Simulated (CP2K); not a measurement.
# PM3 run of AlH2OF (SMILES [OH][AlH][F])

What is the vertical electron affinity of AlH2OF at PM3? 

Program for the calculation: CP2K 2026.2.

1 further run of the same task is left out (set aside as unsound or not needed).

**1. The molecule**

AlH2OF has 5 atoms, charge 0, and is taken as a singlet. As SMILES, `[OH][AlH][F]`. Geometry: a GFN2-xTB relaxation, a rough one for these elements and not checked as a minimum. This is one conformer, not always the lowest.

Bond lengths: O1–Al2 1.635 Å, Al2–F3 1.650 Å, O1–H4 0.946 Å, Al2–H5 1.492 Å. Angles: O1–Al2–F3 123.4°, O1–Al2–H5 119.8°, F3–Al2–H5 116.9°, Al2–O1–H4 177.6°.

**2. Energy and forces at PM3**

calc.inp

```
&GLOBAL
  PROJECT calc
  RUN_TYPE ENERGY_FORCE
  PRINT_LEVEL MEDIUM
&END GLOBAL

&FORCE_EVAL
  METHOD Quickstep
  &DFT
    CHARGE 0
    MULTIPLICITY 1
    &QS
      METHOD PM3
      EPS_DEFAULT 1.0E-10
      &SE
        &COULOMB
          CUTOFF [angstrom] 50
          RC_RANGE [angstrom] 0
        &END COULOMB
        &EXCHANGE
          CUTOFF [angstrom] 50
          RC_RANGE [angstrom] 0
        &END EXCHANGE
      &END SE
    &END QS
    ! isolated system
    &POISSON
      PERIODIC NONE
      POISSON_SOLVER ANALYTIC
    &END POISSON
    ! SCF settings
    &SCF
      SCF_GUESS ATOMIC
      EPS_SCF 1.0E-06
      MAX_SCF 80
      ADDED_MOS 4
      &DIAGONALIZATION
        ALGORITHM STANDARD
      &END DIAGONALIZATION
      &MIXING
        METHOD DIRECT_P_MIXING
        ALPHA 0.4
      &END MIXING
    &END SCF
    ! extra output
    &PRINT
      &MOMENTS
        PERIODIC F
        REFERENCE COM
        MAX_MOMENT 1
      &END MOMENTS
      &MO ON
        ENERGIES T
        OCCUPATION_NUMBERS T
        NDIGITS 6
        &EACH
          QS_SCF 0
        &END EACH
        ADD_LAST NUMERIC
      &END MO
      &HIRSHFELD OFF
      &END HIRSHFELD
    &END PRINT
  &END DFT
  &SUBSYS
    ! vacuum box
    &CELL
      ABC [angstrom] 19.5 18.3 17.5
      PERIODIC NONE
    &END CELL
    &COORD
      SCALED T
      O    0.45350256   0.54008169   0.47279229
      Al   0.53015333   0.51467623   0.49972771
      F    0.54583590   0.43665492   0.54361114
      H    0.40994256   0.55663142   0.45638886
      H    0.59005744   0.56334508   0.48494714
    &END COORD
  &END SUBSYS
  ! extra output
  &PRINT
    &FORCES ON
    &END FORCES
  &END PRINT
&END FORCE_EVAL
```

Run with:

```
OMP_NUM_THREADS=1 cp2k.psmp calc.inp > calc.out
```

Standard output:

```text
CP2K| version string:                                       CP2K version 2026.2
[...]
 GLOBAL| Method name                                                        CP2K
[...]
 GLOBAL| Run type                                                   ENERGY_FORCE
[...]
                             - Atoms:                                          5
[...]
                             - Spherical basis functions:                     14
[...]
 Number of electrons:                                                         18
[...]
     1 P_Mix/Diag. 0.40E+00    0.0     0.69757509       -27.2537073198 -2.73E+01
[...]
    17 DIIS/Diag.  0.11E-06    0.0     0.00000023       -30.0272449492 -1.76E-12
  *** SCF run converged in    17 steps ***
  Core-core repulsion energy [eV]:                            631.72934544180487
  Core Hamiltonian energy [eV]:                             -1398.58362429919816
  Two-electron integral energy [eV]:                         -100.45721921868325
  Electronic energy [eV]:                                   -1448.81223390853984
  Total energy [eV]:                                         -817.08288846673497
  Atomic reference energy [eV]:                               811.23837597697479
  Heat of formation [kcal/mol]:                              -134.77767050265533
[...]
 SE_DIPOLE| Moment [Debye]          1.57801756      -1.13037543       0.82700279
 SE_DIPOLE| Derivative [a.u.]       0.00000000       0.00000000       0.00000000
 ENERGY| Total FORCE_EVAL ( QS ) energy [hartree]            -30.027244949171173
 FORCES| Atomic forces [hartree/bohr]
 FORCES|   Atom     x               y               z               |f|
 FORCES|      1 -5.72741646E-02  1.76719328E-02 -1.79869944E-02   6.25792227E-02
 FORCES|      2  2.25081480E-02 -1.27431327E-02  1.00583093E-02   2.77520043E-02
 FORCES|      3 -2.68653218E-03 -4.68089136E-03  1.88872025E-03   5.71799469E-03
 FORCES|      4  2.26047950E-02 -1.02278025E-02  8.70342707E-03   2.62932376E-02
 FORCES|      5  1.48477538E-02  9.97989373E-03 -2.66346220E-03   1.80872359E-02
 FORCES| Sum     2.49800181E-16 -2.77555756E-17  7.63278329E-17
 FORCES| Total atomic force                                       2.62671735E-16
[...]
```

Run time: 0.44 s. Hardware: 1 thread of Arm Neoverse N1, shared host; peak memory 0.13 GiB.

**3. The doublet anion**

calc.inp

```
&GLOBAL
   PROJECT calc
   RUN_TYPE ENERGY_FORCE
   PRINT_LEVEL MEDIUM
&END GLOBAL

&FORCE_EVAL
   METHOD QS
   &DFT
      CHARGE -1
      MULTIPLICITY 2
      SPIN_POLARIZED T
      # Quickstep
      &QS
         METHOD PM3
         EPS_DEFAULT 1.0E-10
         &SE
            &COULOMB
               CUTOFF [angstrom] 50
               RC_RANGE [angstrom] 0
            &END COULOMB
            &EXCHANGE
               CUTOFF [angstrom] 50
               RC_RANGE [angstrom] 0
            &END EXCHANGE
         &END SE
      &END QS
      # cluster boundary conditions
      &POISSON
         PERIODIC NONE
         POISSON_SOLVER ANALYTIC
      &END POISSON
      # self-consistent field
      &SCF
         SCF_GUESS ATOMIC
         EPS_SCF 1.0E-06
         MAX_SCF 80
         ADDED_MOS 2
         &DIAGONALIZATION
            ALGORITHM STANDARD
         &END DIAGONALIZATION
         &MIXING
            METHOD DIRECT_P_MIXING
            ALPHA 0.4
         &END MIXING
      &END SCF
      # extra output
      &PRINT
         &MOMENTS
            PERIODIC F
            REFERENCE COM
            MAX_MOMENT 1
         &END MOMENTS
         &MO ON
            ENERGIES T
            OCCUPATION_NUMBERS T
            NDIGITS 6
            &EACH
               QS_SCF 0
            &END EACH
            ADD_LAST NUMERIC
         &END MO
         &HIRSHFELD OFF
         &END HIRSHFELD
      &END PRINT
   &END DFT
   &SUBSYS
      &CELL
         ABC 19.5 18.3 17.5
         PERIODIC NONE
      &END CELL
      &COORD
         SCALED T
         O    0.45350256   0.54008169   0.47279229
         Al   0.53015333   0.51467623   0.49972771
         F    0.54583590   0.43665492   0.54361114
         H    0.40994256   0.55663142   0.45638886
         H    0.59005744   0.56334508   0.48494714
      &END COORD
   &END SUBSYS
   &PRINT
      &FORCES ON
      &END FORCES
   &END PRINT
&END FORCE_EVAL
```

Run with:

```
OMP_NUM_THREADS=1 cp2k.psmp -i calc.inp -o calc.out
```

Standard output:

```text
CP2K| version string:                                       CP2K version 2026.2
[...]
 GLOBAL| Method name                                                        CP2K
[...]
 GLOBAL| Run type                                                   ENERGY_FORCE
[...]
                             - Atoms:                                          5
[...]
                             - Spherical basis functions:                     14
[...]
 Number of electrons:                                                         10
[...]
     1 P_Mix/Diag. 0.40E+00    0.0     0.40610730       -27.5419134948 -2.75E+01
[...]
    21 DIIS/Diag.  0.15E-06    0.0     0.00000016       -30.0987388425 -2.81E-13
  *** SCF run converged in    21 steps ***
  Core-core repulsion energy [eV]:                            631.72934544180487
  Core Hamiltonian energy [eV]:                             -1425.96908760465067
  Two-electron integral energy [eV]:                          -49.57718815834105
  Electronic energy [eV]:                                   -1450.75768168382115
  Total energy [eV]:                                         -819.02833624201639
  Atomic reference energy [eV]:                               811.23837597697479
  Heat of formation [kcal/mol]:                              -179.64076553348934
[...]
 SE_DIPOLE| Moment [Debye]          2.13219891       0.13128963       0.27264031
 SE_DIPOLE| Derivative [a.u.]       0.00000000       0.00000000       0.00000000
 ENERGY| Total FORCE_EVAL ( QS ) energy [hartree]            -30.098738842518930
 FORCES| Atomic forces [hartree/bohr]
 FORCES|   Atom     x               y               z               |f|
 FORCES|      1 -9.24281874E-02  3.00734655E-02 -2.98398165E-02   1.01674962E-01
 FORCES|      2  3.51659626E-02 -6.32694767E-03  8.66699688E-03   3.67667245E-02
 FORCES|      3  5.95961458E-03 -2.92897125E-02  1.57132179E-02   3.37684688E-02
 FORCES|      4  2.62263108E-02 -1.09393458E-02  9.68514481E-03   3.00215039E-02
 FORCES|      5  2.50762994E-02  1.64825405E-02 -4.22554316E-03   3.03042925E-02
 FORCES| Sum    -5.55111512E-17 -3.05311332E-16  1.66533454E-16
 FORCES| Total atomic force                                       3.52178773E-16
[...]
```

It took 0.47 s on 1 thread of Arm Neoverse N1, shared host; peak memory 0.13 GiB.

**4. What came out**

Level: PM3.

| quantity | value |
| --- | --- |
| singlet AlH2OF: total energy | -30.02724 Eh |
| singlet AlH2OF: dipole moment | 2.11 D |
| singlet AlH2OF: HOMO energy | -10.50 eV |
| singlet AlH2OF: LUMO energy | -1.51 eV |
| singlet AlH2OF: HOMO–LUMO gap | 8.99 eV |
| singlet AlH2OF: heat of formation at this unrelaxed shape | -134.8 kcal/mol |
| singlet AlH2OF: largest force on an atom | 3.218 eV/Å |
| doublet anion: total energy | -30.09874 Eh |
| doublet anion: HOMO energy (highest over α and β) | -2.24 eV |
| doublet anion: LUMO energy (lowest over α and β) | 4.36 eV |
| doublet anion: heat of formation at this unrelaxed shape | -179.6 kcal/mol |
| doublet anion: largest force on an atom | 5.228 eV/Å |
| vertical electron affinity (to the doublet anion) | 1.945 eV |

What this shows: At fixed nuclei the extra electron is bound by 1.95 eV (45 kcal/mol). The largest force (singlet AlH2OF) is 3.22 eV/Å: the shape isn't a stationary point for this species at this level. A minimal valence basis can't be trusted even for the sign of an electron affinity.
